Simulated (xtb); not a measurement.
xtb input (GFN1-xTB):

```bash
xtb mol.xyz --gfn 1 --sp --chrg 1 --uhf 0
```
mol.xyz:
```
4

O      0.06462128     0.00157913     0.02700513
H      0.00178962     0.80279151    -0.53584283
H      0.01908461    -0.83637053    -0.48137831
H     -0.53784446     0.02094599     0.80118010
```

End of the output:

```
         :::::::::::::::::::::::::::::::::::::::::::::::::::::
         ::                     SUMMARY                     ::
         :::::::::::::::::::::::::::::::::::::::::::::::::::::
         :: total energy              -5.776413997148 Eh    ::
         :: gradient norm              0.006891265315 Eh/a0 ::
         :: HOMO-LUMO gap             11.212583881571 eV    ::
         ::.................................................::
         :: SCC energy                -5.822177037972 Eh    ::
         :: -> electrostatic           0.167679029215 Eh    ::
         :: repulsion energy           0.046021217372 Eh    ::
         :: dispersion energy         -0.000258176548 Eh    ::
         :: halogen bond corr.         0.000000000000 Eh    ::
         :: add. restraining           0.000000000000 Eh    ::
         :: total charge               1.000000000000 e     ::
         :::::::::::::::::::::::::::::::::::::::::::::::::::::

           -------------------------------------------------
          |                Property Printout                |
           -------------------------------------------------

    * Orbital Energies and Occupations

         #    Occupation            Energy/Eh            Energy/eV
      -------------------------------------------------------------
         1        2.0000           -1.1624006             -31.6305
         2        2.0000           -0.9999064             -27.2088
         3        2.0000           -0.9999064             -27.2088
         4        2.0000           -0.9259183             -25.1955 (HOMO)
         5                         -0.5138634             -13.9829 (LUMO)
         6                         -0.3752517             -10.2111
         7                         -0.3752517             -10.2111
         8                         -0.0177664              -0.4834
         9                         -0.0177664              -0.4834
        10                          0.0638022               1.7361
      -------------------------------------------------------------
                  HL-Gap            0.4120549 Eh           11.2126 eV
             Fermi-level           -0.7198909 Eh          -19.5892 eV

  Mulliken/CM5 charges         n(s)   n(p)   n(d)
     1O    -0.48415 -0.95988   1.693  4.791  0.000
     2H     0.49472  0.65329   0.505  0.000  0.000
     3H     0.49472  0.65329   0.505  0.000  0.000
     4H     0.49472  0.65329   0.505  0.000  0.000

Wiberg/Mayer (AO) data.
largest (>0.10) Wiberg bond orders for each atom

 ---------------------------------------------------------------------------
     #   Z sym  total        # sym  WBO       # sym  WBO       # sym  WBO
 ---------------------------------------------------------------------------
     1   8 O    2.248 --     4 H    0.749     2 H    0.749     3 H    0.749
     2   1 H    0.756 --     1 O    0.749
     3   1 H    0.756 --     1 O    0.749
     4   1 H    0.756 --     1 O    0.749
 ---------------------------------------------------------------------------

Topologies differ in total number of bonds
Note: The following floating-point exceptions are signalling: IEEE_DENORMAL
normal termination of xtb
Writing topology from bond orders to xtbtopo.mol

 dipole moment from electron density (au)
     X       Y       Z
  -0.7070  -0.0173  -0.2954  total (Debye):    1.948

           -------------------------------------------------
          | TOTAL ENERGY               -5.776413997148 Eh   |
          | GRADIENT NORM               0.006891265315 Eh/α |
          | HOMO-LUMO GAP              11.212583881571 eV   |
           -------------------------------------------------

------------------------------------------------------------------------
------------------------------------------------------------------------
 total:
 SCF:
```
